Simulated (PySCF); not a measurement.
Lewis adducts of Ga(F)3. Isolated molecules, 0 K electronic values unless said otherwise. One relaxed conformer stands for each flexible species; it need not be the lowest. Strings in code marks are SMILES.

The four lowest singlet excitations (Tamm–Dancoff). These are PBE-D3(BJ)/def2-TZVP // PBE-D3(BJ)/def2-SVP run with PySCF values and carry that method's errors. Excitations are Tamm–Dancoff values on a coarser integration grid. The basis has no diffuse functions, so Rydberg states are missing or too high.

```json
[
 {"state": "S1", "energy (eV)": "4.35", "wavelength (nm)": "285", "oscillator strength": "0.004"},
 {"state": "S2", "energy (eV)": "4.39", "wavelength (nm)": "282", "oscillator strength": "0.000"},
 {"state": "S3", "energy (eV)": "5.37", "wavelength (nm)": "231", "oscillator strength": "0.024"},
 {"state": "S4", "energy (eV)": "6.42", "wavelength (nm)": "193", "oscillator strength": "0.018"}
]
```

Task: Say which member gives these states.
A) `CO`
B) [Ga(F)3(N(CH3)3)]
C) `c1ccncc1`
D) `[F][Ga]([F])[F]`

Result: C, `c1ccncc1`
